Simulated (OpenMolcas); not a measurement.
# A workflow on H2O2 (hydrogen peroxide)

Wanted: the energy (HF/aug-cc-pVDZ), then the excited states (CASSCF(2,2)/aug-cc-pVDZ) of H2O2 (hydrogen peroxide). 

The calculation is run with OpenMolcas 26.06.

## Step 1: The molecule

The species is H2O2 (4 atoms), meant as a singlet with charge 0. SMILES: `OO`. The coordinates come from a PBE0-D4/def2-TZVP relaxation.

Bond lengths: O1–O2 1.426 Å, O1–H3 0.965 Å, O2–H4 0.965 Å. Angles: O1–O2–H4 101.1°, O2–O1–H3 101.1°.

## Step 2: A single-point energy at HF/aug-cc-pVDZ (RICD fitting) (run 1)

File step1.inp:

```
* H2O2 Hartree-Fock

&GATEWAY
 Coord
 4
 bohr
 O     -0.91991868    -1.09811985     0.05782562
 O      0.09127377     1.37647651     0.39098434
 H      0.35224495    -2.11082408     0.88325799
 H      0.47639996     1.83265640    -1.33206795
 Basis=aug-cc-pVDZ
 Group=NoSym
 RICD

&SEWARD

&SCF
 PrOrbitals=0
```

The run is started by

```
export MOLCAS_MEM=1860
pymolcas step1.inp > step1.log
```

The program printed, cut to the lines that bear on the results:

```text
--- Start Module: gateway ---
[...]
--- Stop Module: gateway /rc=_RC_ALL_IS_WELL_ ---
--- Start Module: seward ---
[...]
      Basis functions           64
--- Stop Module: seward /rc=_RC_ALL_IS_WELL_ ---
--- Start Module: scf ---
[...]
       Convergence after  10 Iterations
[...]
::    Total SCF energy                               -150.8032035791
[...]
      Total spin, S                                     0.0000000000
[...]
      Total electronic charge=   18.000000
      Total            charge=   -0.000000
[...]
      Dipole Moment (debye):
      Origin of the operator (angstrom)=   -0.1933    0.0649    0.1047
                   X=  1.5788E+00               Y= -5.3013E-01               Z= -8.5508E-01           Total=  1.8721E+00
      Quadrupole Moment (debye*angstrom):
[...]
--- Stop Module: scf /rc=_RC_ALL_IS_WELL_ ---
[...]
```

Wall time 2.1 s (1 thread of Arm Neoverse V1, shared host); peak memory 0.08 GiB.

## Step 3: The vertical excitations at CASSCF(2,2)/aug-cc-pVDZ (RICD fitting, 3 states averaged) (run 2)

File step2.inp:

```
* H2O2 CASSCF
>>> EXPORT MOLCAS_PRINT=2

&GATEWAY
  COORD
  4
  bohr
  O     -0.91991868    -1.09811985     0.05782562
  O      0.09127377     1.37647651     0.39098434
  H      0.35224495    -2.11082408     0.88325799
  H      0.47639996     1.83265640    -1.33206795
  BASIS=aug-cc-pVDZ
  GROUP=NoSym
  RICD

&SEWARD

&RASSCF
  FILEORB=$CurrDir/step1.ScfOrb
  SPIN=1
  NACTEL=2 0 0
  INACTIVE=8
  RAS2=2
  CIROOT=3 3 1
  ORBLISTING=Nothing
  ORBAPPEAR=Compact
```

The run is started by

```
export MOLCAS_MEM=1860
pymolcas step2.inp > step2.log
```

The program printed:

```text
--- Start Module: gateway ---

                                              &GATEWAY

                       available to each process: 1.9 GB of memory, 1 thread

++    Symmetry information:
      ---------------------

                    Character Table for C1

                             E
                    a        1  x, y, xy, Rz, z, xz, Ry, yz, Rx, I
--

++    Basis set information:
      ----------------------

      Basis set label: O.AUG-CC-PVDZ.........

      Electronic valence basis set:
      ------------------
      Associated Effective Charge   8.000000 au
      Associated Actual Charge      8.000000 au
      Nuclear Model: Point charge

      Shell  nPrim  nBasis  Cartesian Spherical Contaminant
         s      10       4        X
         p       5       3        X
         d       2       2                 X

      Basis set label: H.AUG-CC-PVDZ.........

      Electronic valence basis set:
      ------------------
      Associated Effective Charge   1.000000 au
      Associated Actual Charge      1.000000 au
      Nuclear Model: Point charge

      Shell  nPrim  nBasis  Cartesian Spherical Contaminant
         s       5       3        X
         p       2       2        X
--

++    Molecular structure info:
      -------------------------

                    ************************************************
                    **** Cartesian Coordinates / bohr, angstrom ****
                    ************************************************

     Center  Label                x              y              z                     x              y              z
        1      O1              -0.919919      -1.098120       0.057826             -0.486800      -0.581100       0.030600
        2      O2               0.091274       1.376477       0.390984              0.048300       0.728400       0.206900
        3      H3               0.352245      -2.110824       0.883258              0.186400      -1.117000       0.467400
        4      H4               0.476400       1.832656      -1.332068              0.252100       0.969800      -0.704900

                    ***************************************
                    *    InterNuclear Distances / bohr    *
                    ***************************************

               1 O1            2 O2            3 H3            4 H4
    1 O1       0.000000
    2 O2       2.693906        0.000000
    3 H3       1.823543        3.531530        0.000000
    4 H4       3.531425        1.823549        4.524834        0.000000

                    *******************************************
                    *    InterNuclear Distances / angstrom    *
                    *******************************************

               1 O1            2 O2            3 H3            4 H4
    1 O1       0.000000
    2 O2       1.425554        0.000000
    3 H3       0.964977        1.868805        0.000000
    4 H4       1.868749        0.964981        2.394439        0.000000

                    **************************************
                    *    Valence Bond Angles / degree    *
                    **************************************
                          Atom centers                 Phi
                      2 O2       1 O1       3 H3       101.09
                      1 O1       2 O2       4 H4       101.08

           ***************************************************************
           *              Valence Dihedral Angles / degree               *
           ***************************************************************
                    Atom centers                       Phi1     Phi2     Theta
           3 H3       1 O1       2 O2       4 H4        101.09   101.08   113.39
--

            Nuclear Potential Energy             37.28311875 au

--- Stop Module: gateway /rc=_RC_ALL_IS_WELL_ ---

--- Start Module: seward ---

                                              &SEWARD

                       available to each process: 1.9 GB of memory, 1 thread

               SEWARD will generate:
                  Multipole Moment integrals up to order  2
                  Kinetic Energy integrals
                  Nuclear Attraction integrals (point charge)
                  One-Electron Hamiltonian integrals
                  Velocity integrals
                  Orbital angular momentum around ( -0.3652   0.1227   0.1978 )
                  Velocity quadrupole around ( -0.3652   0.1227   0.1978 )
                  RI decomposed two-electron repulsion integrals stored Cholesky style
                   - acCD auxiliary basis
                   - CD Threshold:   1.00E-04

                   Integrals are discarded if absolute value <: 1.00E-14
                   Integral cutoff threshold is set to       <: 1.00E-16

            Nuclear Potential Energy             37.28311875 au

      Basis set specifications :
      Symmetry species         a
      Basis functions           64

--- Stop Module: seward /rc=_RC_ALL_IS_WELL_ ---

--- Start Module: rasscf ---

                                              &RASSCF

                       available to each process: 1.9 GB of memory, 1 thread

      Header of the ONEINT file:
      --------------------------

      OrdInt status: non-squared

      Cartesian coordinates in angstrom:
      -----------------------------------------------------
      No.  Label        X            Y            Z
      -----------------------------------------------------
       1   O1        -0.48680000  -0.58110000   0.03060000
       2   O2         0.04830000   0.72840000   0.20690000
       3   H3         0.18640000  -1.11700000   0.46740000
       4   H4         0.25210000   0.96980000  -0.70490000
      -----------------------------------------------------
      Nuclear repulsion energy =   37.28311875

++    Wave function specifications:
      -----------------------------

      Number of closed shell electrons          16
      Number of electrons in active shells       2
      Max number of holes in RAS1 space          0
      Max nr of electrons in RAS3 space          0
      Number of inactive orbitals                8
      Number of active orbitals                  2
      Number of secondary orbitals              54
      Spin quantum number                      0.0
      State symmetry                             1
--

++    Orbital specifications:
      -----------------------

      Symmetry species                           1
                                                 a
      Frozen orbitals                            0
      Inactive orbitals                          8
      Active orbitals                            2
      RAS1 orbitals                              0
      RAS2 orbitals                              2
      RAS3 orbitals                              0
      Secondary orbitals                        54
      Deleted orbitals                           0
      Number of basis functions                 64
--

++    CI expansion specifications:
      ----------------------------

      Number of CSFs                             3
      Number of spin combinations                3
      Number of determinants                     4
      Number of root(s) required                 3
      Root chosen for geometry opt.              3
      CI roots used                              1     2     3
      weights                                0.333 0.333 0.333
      highest root included in the CI            3
      max. size of the explicit Hamiltonian      3
--

++    Optimization specifications:
      ----------------------------

      RASSCF algorithm: LK RI/DF
      Maximum number of macro iterations       200
      Maximum number of SX iterations          100
      Threshold for RASSCF energy            1.000E-08
      Threshold for max MO rotation          1.000E-01
      Threshold for max BLB element          1.000E-04
      Level shift parameter                  5.000E-01
      Make Quasi-Newton update
--

      The MO-coefficients are taken from the file:
      step1.ScfOrb
      Title: SCF orbitals

      Total molecular charge    0.00

      ************************************************************************************************************************
      *                                            Wave function control section                                             *
      ************************************************************************************************************************

                                         RASSCF iterations: Energy and convergence statistics
                                         ----------------------------------------------------

          iter iter root      energy       change     param      element    value   shift minimum  type update hh:mm:ss
 Nr of preliminary CI iterations:   1
        1   1    8    0  -150.32700865    0.00E+00   6.61E-02    6  39 1  1.18E-01*  0.25   0.00    SX    NO    0:00:00
        2   1    6    0  -150.39031271   -6.33E-02* -5.83E-02   10  16 1  4.45E-02*  0.28   0.00    SX    NO    0:00:00
        3   1    6    0  -150.40721763   -1.69E-02* -5.08E-02   10  16 1  3.86E-02*  0.28   0.00    SX    NO    0:00:00
        4   1    6    0  -150.41646631   -9.25E-03*  4.13E-02   10  16 1  3.11E-02*  0.28   0.00    SX    NO    0:00:00
        5   1    6    0  -150.42225227   -5.79E-03*  5.19E-02   10  16 1  2.49E-02*  0.28   2.50    LS   YES    0:00:00
        6   1    6    0  -150.42741439   -5.16E-03*  6.26E-02   10  16 1  1.64E-02*  0.29   2.50    LS   YES    0:00:00
        7   1    6    0  -150.43034209   -2.93E-03*  2.52E-02    3  51 1 -8.23E-03*  0.29   1.29    QN   YES    0:00:00
        8   1    5    0  -150.43097545   -6.33E-04*  7.10E-03    6  14 1 -3.35E-03*  0.30   1.14    QN   YES    0:00:00
        9   1    5    0  -150.43109626   -1.21E-04*  4.76E-03   10  18 1  2.43E-03*  0.30   1.68    LS   YES    0:00:00
       10   1    5    0  -150.43111997   -2.37E-05* -4.84E-03   10  18 1  2.21E-03*  0.30   1.02    QN   YES    0:00:00
[... 186 lines of this table left out ...]
      197   1    7    0  -150.44909832   -1.81E-02*  1.40E-01*  10  20 1  5.22E-02*  0.29   2.50    LS   YES    0:00:00
      198   1    7    0  -150.46926106   -2.02E-02*  2.93E-01*  10  20 1  5.40E-02*  0.29   2.50    QN   YES    0:00:00
      199   1    7    0  -150.43096902    3.83E-02*  1.61E-01*   3  51 1 -3.91E-02*  0.28  -0.50    LS   YES    0:00:00
      200   1    7    0  -150.44909845   -1.81E-02*  1.40E-01*  10  20 1  5.22E-02*  0.29   2.50    LS   YES    0:00:00
      No convergence after200 iterations
      201   1    7    0  -150.46926093   -2.02E-02*  1.40E-01*  10  20 1  5.40E-02*  0.29   2.50    LS   YES    0:00:00

      ************************************************************************************************************************
                                                      Wave function printout:
                       occupation of active orbitals, and spin coupling of open shells (u,d: Spin up or down)
      ************************************************************************************************************************

      Note: transformation to natural orbitals
      has been made, which may change the order of the CSFs.

      printout of CI-coefficients larger than  0.05 for root  1
      energy=    -150.792194
      conf/sym  11     Coeff  Weight
             1  20   0.77657 0.60306
             2  ud  -0.59675 0.35611
             3  02   0.20208 0.04083

      printout of CI-coefficients larger than  0.05 for root  2
      energy=    -150.496500
      conf/sym  11     Coeff  Weight
             1  20  -0.58279 0.33965
             2  ud  -0.55853 0.31196
             3  02   0.59025 0.34840

      printout of CI-coefficients larger than  0.05 for root  3
      energy=    -150.119088
      conf/sym  11     Coeff  Weight
             1  20   0.23937 0.05730
             2  ud   0.57614 0.33194
             3  02   0.78152 0.61077

      Natural orbitals and occupation numbers for root  1
      sym 1:   1.999107   0.000893

      Natural orbitals and occupation numbers for root  2
      sym 1:   0.989450   1.010550

      Natural orbitals and occupation numbers for root  3
      sym 1:   0.000891   1.999109

      ************************************************************************************************************************
      *                                                    Final results                                                     *
      ************************************************************************************************************************

++    Final optimization conditions:
      ------------------------------

      Average CI energy                            -150.46926093
      RASSCF energy for state  3                   -150.11908841
      Super-CI energy                                -0.02228715
      RASSCF energy change                           -0.02016248
      Max change in MO coefficients              -1.321E-01
      Max non-diagonal density matrix element     1.396E-01
      Maximum BLB matrix element                  5.397E-02
      (orbital pair  10,  20 in symmetry   1)
      Norm of electronic gradient            4.643E-01
--

      Final state energy(ies):
      ------------------------

::    RASSCF root number  1 Total energy:   -150.79219437
::    RASSCF root number  2 Total energy:   -150.49650002
::    RASSCF root number  3 Total energy:   -150.11908841
      Von Neumann Entropy (Root   1) =  0.00561

      Mulliken population analysis for root number:  1
      -----------------------------------------------

++    Molecular charges:
      ------------------

      Mulliken charges per centre
      ---------------------------

                O1      O2      H3      H4
      Total    8.2361  8.2398  0.7562  0.7679

      N-E     -0.2361 -0.2398  0.2438  0.2321

      Total electronic charge=   18.000000

      Total            charge=   -0.000000
--

      Expectation values of various properties for root number:  1
      -----------------------------------------------------------

++    Molecular properties:
      ---------------------

      Charge (e):
                      =   -0.0000
      Dipole Moment (debye):
      Origin of the operator (angstrom)=   -0.1933    0.0649    0.1047
                   X=  1.6361E+00               Y= -4.1995E-01               Z= -8.2184E-01           Total=  1.8785E+00
      Quadrupole Moment (debye*angstrom):
      Origin of the operator (angstrom)=   -0.1933    0.0649    0.1047
                  XX= -1.2511E+01              XY= -8.8433E-01              XZ= -2.4120E-01              YY= -9.9211E+00
                  YZ= -2.9673E+00              ZZ= -1.0684E+01
      In traceless form (debye*angstrom)
                  XX= -2.2088E+00              XY= -1.3265E+00              XZ= -3.6180E-01              YY=  1.6768E+00
                  YZ= -4.4509E+00              ZZ=  5.3204E-01
--

      Von Neumann Entropy (Root   2) =  0.99992

      Mulliken population analysis for root number:  2
      -----------------------------------------------

++    Molecular charges:
      ------------------

      Mulliken charges per centre
      ---------------------------

                O1      O2      H3      H4
      Total    7.6834  8.1275  1.1343  1.0548

      N-E      0.3166 -0.1275 -0.1343 -0.0548

      Total electronic charge=   18.000000

      Total            charge=   -0.000000
--

      Expectation values of various properties for root number:  2
      -----------------------------------------------------------

++    Molecular properties:
      ---------------------

      Charge (e):
                      =   -0.0000
      Dipole Moment (debye):
      Origin of the operator (angstrom)=   -0.1933    0.0649    0.1047
                   X=  1.1131E-01               Y=  1.2378E+00               Z= -1.8113E-01           Total=  1.2559E+00
      Quadrupole Moment (debye*angstrom):
      Origin of the operator (angstrom)=   -0.1933    0.0649    0.1047
                  XX= -1.7408E+01              XY=  4.4269E-01              XZ= -4.0088E-01              YY= -1.5826E+01
                  YZ= -9.4589E-01              ZZ= -1.7432E+01
      In traceless form (debye*angstrom)
                  XX= -7.7812E-01              XY=  6.6403E-01              XZ= -6.0132E-01              YY=  1.5935E+00
                  YZ= -1.4188E+00              ZZ= -8.1538E-01
--

      Von Neumann Entropy (Root   3) =  0.00560

      Mulliken population analysis for root number:  3
      -----------------------------------------------

++    Molecular charges:
      ------------------

      Mulliken charges per centre
      ---------------------------

                O1      O2      H3      H4
      Total    7.1323  8.0149  1.5102  1.3426

      N-E      0.8677 -0.0149 -0.5102 -0.3426

      Total electronic charge=   18.000000

      Total            charge=   -0.000000
--

      Expectation values of various properties for root number:  3
      -----------------------------------------------------------

++    Molecular properties:
      ---------------------

      Charge (e):
                      =   -0.0000
      Dipole Moment (debye):
      Origin of the operator (angstrom)=   -0.1933    0.0649    0.1047
                   X= -1.4202E+00               Y=  2.8835E+00               Z=  4.5909E-01           Total=  3.2469E+00
      Quadrupole Moment (debye*angstrom):
      Origin of the operator (angstrom)=   -0.1933    0.0649    0.1047
                  XX= -2.2320E+01              XY=  1.7323E+00              XZ= -5.5009E-01              YY= -2.1711E+01
                  YZ=  1.0912E+00              ZZ= -2.4186E+01
      In traceless form (debye*angstrom)
                  XX=  6.2835E-01              XY=  2.5984E+00              XZ= -8.2513E-01              YY=  1.5418E+00
                  YZ=  1.6368E+00              ZZ= -2.1702E+00
--

      Average orbitals are written to the RASORB file
      Natural orbitals for root   1 are written to the RASORB.1 file
      Natural orbitals for root   2 are written to the RASORB.2 file
      Natural orbitals for root   3 are written to the RASORB.3 file
      Spin density orbitals for root   1 are written to the SPDORB.1 file
      Spin density orbitals for root   2 are written to the SPDORB.2 file
      Spin density orbitals for root   3 are written to the SPDORB.3 file

--- Stop Module: rasscf /rc=_RC_NOT_CONVERGED_ ---
           step2.SpdOrb.1 step2.SpdOrb.2 step2.SpdOrb.3 xmldump
--- Module rasscf spent 15 seconds ---

.#######################.
.# Convergence problem #.
.#######################.

    Timing: Wall=16.84 User=14.77 System=1.93
```

It took 17 s on 1 thread of Arm Neoverse V1, shared host; peak memory 0.083 GiB.

The run stopped without converging.

## Step 4: Summary of results

| quantity | value |
| --- | --- |
| run 1, HF/aug-cc-pVDZ: total energy | -150.80320 Eh |
| run 1, HF/aug-cc-pVDZ: dipole moment | 1.87 D |
| run 1, HF/aug-cc-pVDZ: HOMO energy | -13.14 eV |
| run 1, HF/aug-cc-pVDZ: LUMO energy | 1.07 eV |
| run 1, HF/aug-cc-pVDZ: HOMO–LUMO gap | 14.21 eV |
| run 2, CASSCF(2,2)/aug-cc-pVDZ | no result (not converged) |

What this shows: 1 of the 2 runs did not end normally.
